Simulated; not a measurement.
Program: an electronic-structure code.

Input:

```yaml
crystal:
  periodic: [false, false, false]
  atoms:
    - { symbol: C, position_ang: [-0.065251, -0.538676, 1.688493] }
    - { symbol: C, position_ang: [-0.035721, -0.37149, 0.175316] }
    - { symbol: "N", position_ang: [1.220067, -0.690922, -0.465514] }
    - { symbol: O, position_ang: [-0.373328, 0.999511, -0.068252] }
    - { symbol: C, position_ang: [-0.639017, 1.30842, -1.379484] }
    - { symbol: F, position_ang: [-1.872525, 0.807745, -1.766792] }
    - { symbol: H, position_ang: [0.167556, -1.578578, 1.96459] }
    - { symbol: H, position_ang: [-1.053718, -0.275445, 2.09394] }
    - { symbol: H, position_ang: [0.681462, 0.126634, 2.152755] }
    - { symbol: H, position_ang: [-0.809111, -1.010586, -0.287115] }
    - { symbol: H, position_ang: [2.018455, -0.404691, 0.101145] }
    - { symbol: H, position_ang: [1.3059, -1.684648, -0.665726] }
    - { symbol: H, position_ang: [-0.675249, 2.406928, -1.456447] }
    - { symbol: H, position_ang: [0.117581, 0.8767, -2.058207] }
basis:
  gaussian: { orbitals: def2-SVP }
hamiltonian:
  xc: b3lyp
neb:
  order_check: false
  images: 5
  f_tol: 0.05
  max_iterations: 8
  final_atoms:
    - { symbol: H, position_ang: [0.06984016, 0.71789748, -2.10585277] }
    - { symbol: H, position_ang: [-0.56511868, 2.31086213, -1.51687912] }
    - { symbol: H, position_ang: [1.30064099, -1.00385166, -1.24675579] }
    - { symbol: H, position_ang: [2.02431204, -0.38537958, 0.10891179] }
    - { symbol: H, position_ang: [-0.81263061, -1.03534607, -0.23799404] }
    - { symbol: H, position_ang: [0.66886546, 0.07921441, 2.2191935] }
    - { symbol: H, position_ang: [-1.09056011, -0.16188596, 2.0900802] }
    - { symbol: H, position_ang: [0.0126961, -1.57888419, 2.07745294] }
    - { symbol: F, position_ang: [-1.88404589, 0.78564204, -1.65980672] }
    - { symbol: C, position_ang: [-0.59929266, 1.21831702, -1.37534941] }
    - { symbol: O, position_ang: [-0.25543112, 0.95535609, -0.08057888] }
    - { symbol: "N", position_ang: [1.24404596, -0.94691706, -0.23217624] }
    - { symbol: C, position_ang: [-0.0109281, -0.44646457, 0.2383081] }
    - { symbol: C, position_ang: [-0.11529253, -0.53765808, 1.75014845] }
  initial_path: idpp
```

Command:

```bash
$ dft run input.yaml --threads 2 --pin off --max-ram 3072MiB --backend cpu --events-out ev --progress --plain --runs-dir out
```

Problem. Does this input run?

Solution. The program refused the input.

```
Error: 12 input errors — fix all and re-run
  1. invalid value for `neb.final_atoms`: atom 0 is H but atom 0 of crystal.atoms is C — the final endpoint must list the same atoms in the same order
  2. invalid value for `neb.final_atoms`: atom 1 is H but atom 1 of crystal.atoms is C — the final endpoint must list the same atoms in the same order
  3. invalid value for `neb.final_atoms`: atom 2 is H but atom 2 of crystal.atoms is N — the final endpoint must list the same atoms in the same order
  4. invalid value for `neb.final_atoms`: atom 3 is H but atom 3 of crystal.atoms is O — the final endpoint must list the same atoms in the same order
  5. invalid value for `neb.final_atoms`: atom 4 is H but atom 4 of crystal.atoms is C — the final endpoint must list the same atoms in the same order
  6. invalid value for `neb.final_atoms`: atom 5 is H but atom 5 of crystal.atoms is F — the final endpoint must list the same atoms in the same order
  7. invalid value for `neb.final_atoms`: atom 8 is F but atom 8 of crystal.atoms is H — the final endpoint must list the same atoms in the same order
  8. invalid value for `neb.final_atoms`: atom 9 is C but atom 9 of crystal.atoms is H — the final endpoint must list the same atoms in the same order
  9. invalid value for `neb.final_atoms`: atom 10 is O but atom 10 of crystal.atoms is H — the final endpoint must list the same atoms in the same order
 10. invalid value for `neb.final_atoms`: atom 11 is N but atom 11 of crystal.atoms is H — the final endpoint must list the same atoms in the same order
 11. invalid value for `neb.final_atoms`: atom 12 is C but atom 12 of crystal.atoms is H — the final endpoint must list the same atoms in the same order
 12. invalid value for `neb.final_atoms`: atom 13 is C but atom 13 of crystal.atoms is H — the final endpoint must list the same atoms in the same order
```

The B3LYP/def2-SVP path search behind this (14 atoms in its input) lasted 0.01 s of wall time on 2 threads of Intel Xeon Platinum 8375C (Ice Lake). The host was shared, and the program was a development build.
